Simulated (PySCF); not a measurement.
C4H5F.
SMILES: `C1C=C[C@@H]1F`

The closed-shell SCF was solved with PySCF and density fitting under several settings on one GFN2-xTB geometry (grid level 2 and gas phase unless stated).

```tsv
settings	basis functions	SCF cycles	E (Eh)	HOMO (eV)	LUMO (eV)	dipole (D)
PBE0/pcSseg-1	110	12	-254.8999	-7.80	-0.10	1.88
wB97X-D/def2-SVPD	143	12	-254.9552	-9.68	1.66	2.01
PBE0/pcSseg-1, energy threshold 1e-06 Eh	110	7	-254.8999	-7.80	-0.10	1.88
PBE0/cc-pVDZ, IEF-PCM dichloromethane	95	13	-254.9440	-7.53	0.24	2.05
WP04/aug-pcSseg-1, start guess sap	175	15	-260.8099	-8.87	-2.29	2.08
PBE0/cc-pVTZ, IEF-PCM chloroform, grid level 1	220	10	-255.0212	-7.63	0.04	2.13
```

Estimate the rows for these settings: (1) PBE0/aug-cc-pVDZ; (2) PBE0/pcSseg-2, IEF-PCM water.

```csv
settings,basis functions,SCF cycles,E (Eh),HOMO (eV),LUMO (eV),dipole (D)
PBE0/aug-cc-pVDZ,160,13,-254.9599,-7.77,-0.26,1.93
"PBE0/pcSseg-2, IEF-PCM water",250,12,-255.0325,-7.65,-0.08,2.41
```

Over all rows, what range does the HOMO–LUMO gap span?

From 6.58 eV (WP04/aug-pcSseg-1, start guess sap) to 11.34 eV (wB97X-D/def2-SVPD). The functional of the narrowest has 12 % exact exchange, that of the widest range-separated exact exchange.

And the dipole moment?

From 1.88 D to 2.41 D; the largest is 1.28 times the smallest, and the median is 2.03 D.

Compare two rows with the functional PBE0: PBE0/aug-cc-pVDZ and PBE0/pcSseg-1. Which energy is lower, and by how much?

PBE0/aug-cc-pVDZ (160 functions) lies 0.0600 Eh or 38 kcal/mol below PBE0/pcSseg-1 (110 functions).

wB97X-D ran without the empirical dispersion term, which would shift the total energy alone. Cycle counts include a coarse-grid stage where the run had one. WP04 was designed for NMR shieldings or shifts; total energies of different functionals aren't comparable. The species at its GFN2-xTB geometry.

Wall time of the runs with 10 atoms in the input: TDDFT PBE0/cc-pVDZ, 5.7 s; PBE0/pcSseg-1 NMR shielding (2 runs), 6.6 to 16 s each; PBE0/cc-pVTZ NMR shielding, 12 s; PBE0/aug-cc-pVDZ indirect spin-spin coupling, 12 s; WP04/aug-pcSseg-1 indirect spin-spin coupling, 18 s; TDDFT wB97X-D/def2-SVPD, 21 s; PBE0/pcSseg-2 indirect spin-spin coupling, 28 s. They ran on one thread of Arm Neoverse N1 or Intel Xeon Platinum 8488C. Each time covers all that its run computed. The hosts were shared with other jobs, which can slow a run.
